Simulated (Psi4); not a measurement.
**revPBE/cc-pVDZ run of CH7AlSi (SMILES [CH3][AlH][SiH3])**

What is the vertical singlet–triplet gap of CH7AlSi at revPBE/cc-pVDZ? 

The calculation is run with Psi4 1.11.

1 further run of the same task is left out (set aside as unsound or not needed). Runs told in other sessions of the task aren't counted.

## (1) The structure to begin with

The species is CH7AlSi (10 atoms), meant as a singlet with charge 0. SMILES: `[CH3][AlH][SiH3]`. The coordinates come from a PBE0-D4/def2-TZVP relaxation.

Bond lengths: C1–Al2 1.953 Å, Al2–Si3 2.461 Å, C1–H4 1.096 Å, C1–H5 1.092 Å, C1–H6 1.096 Å, Al2–H7 1.593 Å, Si3–H8 1.494 Å, Si3–H9 1.494 Å, Si3–H10 1.490 Å. Some angles: C1–Al2–Si3 120.6°, C1–Al2–H7 118.9°, Si3–Al2–H7 120.4°, Al2–C1–H4 110.5°, Al2–C1–H5 113.7°, Al2–C1–H6 110.2°, Al2–Si3–H8 110.9°, Al2–Si3–H9 110.7°, Al2–Si3–H10 114.1°, H4–C1–H5 108.0°.

## (2) Energy and gradient at revPBE/cc-pVDZ

ch7alsi.xyz reads:

```xyz
10
CH7AlSi
C     -1.428400     0.967200    -0.792400
Al     0.409100     0.309500    -0.720900
Si     1.161700    -1.107300     1.145400
H     -1.909200     0.659300    -1.727500
H     -2.050600     0.624100     0.036600
H     -1.438000     2.063000    -0.790400
H      1.416900     0.709200    -1.887700
H      0.334900    -2.347600     1.241000
H      1.000200    -0.395000     2.448500
H      2.586600    -1.533600     1.050400
```

run.py reads:

```python
import psi4

psi4.set_memory(2200000000)
psi4.set_num_threads(1)
psi4.set_output_file('ch7alsi.out', False)

with open('ch7alsi.xyz') as f:
    atoms = ''.join(f.readlines()[2:])
mol = psi4.geometry('0 1\n' + atoms + 'symmetry c1\nno_reorient\nno_com')

options = {'basis': 'cc-pVDZ', 'reference': 'rks', 'puream': True, 'e_convergence': 1e-09, 'd_convergence': 1e-08, 'scf_type': 'pk', 'dft_radial_points': 99, 'dft_spherical_points': 590}
psi4.set_options(options)

result = psi4.gradient("revpbe", molecule=mol)
print('gradient / Eh bohr^-1')
print(result.np.round(6))
```

Started as:

```console
$ python run.py
```

ch7alsi.out, cut to the lines that bear on the results:

```text
[...]
  Running in c1 symmetry.
[...]
  Nuclear repulsion =  127.815678252016312
[...]
  Multiplicity = 1
[...]
  Nalpha       = 20
  Nbeta        = 20
[...]
    Number of basis functions: 85
[...]
   @RKS iter   1:  -573.70609016256003   -2.66589e-01   9.53746e-03 DIIS/ADIIS
[...]
   @RKS iter  11:  -574.08656451894819   -1.08002e-11   5.99323e-09 DIIS
[...]
    Orbital Energies [Eh]
    ---------------------
    Doubly Occupied:
       1A    -65.418343     2A    -55.408376     3A     -9.886742
       4A     -5.044033     5A     -3.937342     6A     -3.449767
       7A     -3.449623     8A     -3.448817     9A     -2.541532
      10A     -2.532321    11A     -2.531208    12A     -0.616279
      13A     -0.473823    14A     -0.353512    15A     -0.350334
      16A     -0.345115    17A     -0.299881    18A     -0.299292
      19A     -0.250811    20A     -0.226821
[...]
  @RKS Final Energy:  -574.08656451894819
   => Energetics <=
    Nuclear Repulsion Energy =            127.8156782520163119
    One-Electron Energy =               -1048.1481783403030477
    Two-Electron Energy =                 393.6908852526325404
    DFT Exchange-Correlation Energy =     -47.4449496832940625
    Empirical Dispersion Energy =           0.0000000000000000
    VV10 Nonlocal Energy =                  0.0000000000000000
    Total Energy =                       -574.0865645189481938
[...]
 Multipole Moments:
 ------------------------------------------------------------------------------------
     Multipole            Electronic (a.u.)      Nuclear  (a.u.)        Total (a.u.)
 ------------------------------------------------------------------------------------
 L = 1.  Multiply by 2.5417464519 to convert [e a0] to [Debye]
 Dipole X            :        -24.8367635           24.4766776           -0.3600859
 Dipole Y            :         11.3638499          -11.1420142            0.2218357
 Dipole Z            :         -4.4753094            4.3093315           -0.1659780
 Magnitude           :                                                    0.4543364
[...]
  -Total Gradient:
     Atom            X                  Y                   Z
    ------   -----------------  -----------------  -----------------
       1       -0.001967961158     0.001310829587    -0.000786774995
       2       -0.004377496136     0.002577263367    -0.001738970288
       3        0.000639038064    -0.002937048519     0.004366441379
       4        0.004984718192     0.002915529283     0.009678321904
       5        0.006690636242     0.003387647418    -0.008492682277
       6        0.000244774181    -0.011299254461     0.000196370683
       7       -0.003798776664    -0.001470275488     0.004345938673
       8        0.004461256942     0.006694286313    -0.000699710713
       9        0.000906600206    -0.003664478292    -0.007133944977
      10       -0.007785502132     0.002483454709     0.000269698902
[...]
```

On the terminal:

```text
gradient / Eh bohr^-1
[[-0.001968  0.001311 -0.000787]
 [-0.004377  0.002577 -0.001739]
 [ 0.000639 -0.002937  0.004366]
 [ 0.004985  0.002916  0.009678]
 [ 0.006691  0.003388 -0.008493]
 [ 0.000245 -0.011299  0.000196]
 [-0.003799 -0.00147   0.004346]
 [ 0.004461  0.006694 -0.0007  ]
 [ 0.000907 -0.003664 -0.007134]
 [-0.007786  0.002483  0.00027 ]]
```

Run time: 33 s. Hardware: 1 thread of Intel Xeon Platinum 8559C (Emerald Rapids), shared host; peak memory 1.6 GiB.

## (3) The triplet

ch7alsi.xyz is that of step 2.

job.py reads:

```python
import psi4

psi4.set_memory(2200000000)
psi4.set_num_threads(1)
psi4.core.set_output_file('psi4.out', False)

with open('ch7alsi.xyz') as f:
    atoms = ''.join(f.readlines()[2:])
mol = psi4.geometry('0 3\n' + atoms + 'symmetry c1')

psi4.set_options({
    'basis': 'cc-pVDZ',
    'reference': 'uks',
    'puream': True,
    'e_convergence': 1e-09,
    'd_convergence': 1e-08,
    'scf_type': 'pk',
    'dft_radial_points': 99,
    'dft_spherical_points': 590,
    'maxiter': 100,
})

e_tot, wfn = psi4.gradient('revpbe', return_wfn=True)
psi4.oeprop(wfn, 'LOWDIN_CHARGES', 'DIPOLE', 'MAYER_INDICES', title='REVPBE')
print('gradient / Eh bohr^-1')
print(e_tot.np.round(6))
print(f'energy = {wfn.energy():.10f} Eh')
```

Started as:

```console
$ python job.py
```

psi4.out, cut to the lines that bear on the results:

```text
[...]
  Running in c1 symmetry.
[...]
  Nuclear repulsion =  127.815678252016326
[...]
  Multiplicity = 3
[...]
  Nalpha       = 21
  Nbeta        = 19
[...]
    Number of basis functions: 85
[...]
   @UKS iter   1:  -573.58240329417913   -1.42902e-01   9.50304e-03 ADIIS/DIIS
[...]
   @UKS iter  16:  -573.95955859908895   -2.84217e-12   9.38837e-09 DIIS
[...]
   @S^2 Observed:                2.003772001E+00
[...]
  @UKS Final Energy:  -573.95955859908895
   => Energetics <=
    Nuclear Repulsion Energy =            127.8156782520163262
    One-Electron Energy =               -1047.2338161971774753
    Two-Electron Energy =                 392.8514476664045105
    DFT Exchange-Correlation Energy =     -47.3928683203324042
    Empirical Dispersion Energy =           0.0000000000000000
    VV10 Nonlocal Energy =                  0.0000000000000000
    Total Energy =                       -573.9595585990889504
  UHF NO Occupations:
  HONO-2 :   19  A 1.9988335
  HONO-1 :   20  A 1.0000000
[...]
  -Total Gradient:
     Atom            X                  Y                   Z
    ------   -----------------  -----------------  -----------------
       1        0.015195583690    -0.000879211010    -0.007887241035
       2       -0.007025927428    -0.010180661417     0.020757551539
       3       -0.005044359125     0.010254183125    -0.013926811317
       4        0.001101360369     0.008475416949     0.009159958301
       5        0.008347875320     0.002447190226    -0.007729959505
       6       -0.004872760066    -0.010618044679    -0.003505419549
       7       -0.011799190851     0.003704647366     0.000241495245
       8        0.007975730061     0.006443410719     0.001610660648
       9        0.003285056972    -0.006981967598    -0.006928966822
      10       -0.007165176273    -0.002667217594     0.008213288580
[...]
```

On the terminal:

```text
gradient / Eh bohr^-1
[[ 0.015196 -0.000879 -0.007887]
 [-0.007026 -0.010181  0.020758]
 [-0.005044  0.010254 -0.013927]
 [ 0.001101  0.008475  0.00916 ]
 [ 0.008348  0.002447 -0.00773 ]
 [-0.004873 -0.010618 -0.003505]
 [-0.011799  0.003705  0.000241]
 [ 0.007976  0.006443  0.001611]
 [ 0.003285 -0.006982 -0.006929]
 [-0.007165 -0.002667  0.008213]]
energy = -573.9595585991 Eh
```

Wall time 43 s (1 thread of Intel Xeon Platinum 8559C (Emerald Rapids), shared host); peak memory 1.6 GiB.

## (4) What came out

Level: revPBE/cc-pVDZ.

| quantity | value |
| --- | --- |
| singlet: total energy | -574.08656 Eh |
| singlet: dipole moment | 1.15 D |
| singlet: HOMO energy | -6.17 eV |
| singlet: LUMO energy | -2.34 eV |
| singlet: HOMO–LUMO gap | 3.83 eV |
| singlet: largest force on an atom | 0.583 eV/Å |
| triplet: total energy | -573.95956 Eh |
| triplet: dipole moment | 1.64 D |
| triplet: HOMO energy (highest over α and β) | -3.04 eV |
| triplet: ⟨S²⟩ | 2.004 |
| triplet: largest force on an atom | 1.243 eV/Å |
| vertical energy of the triplet above the singlet | 3.456 eV |

In words: At this shape the triplet lies 3.46 eV (80 kcal/mol) above the singlet. The largest force (singlet) is 0.58 eV/Å: the shape isn't a stationary point for this species at this level.
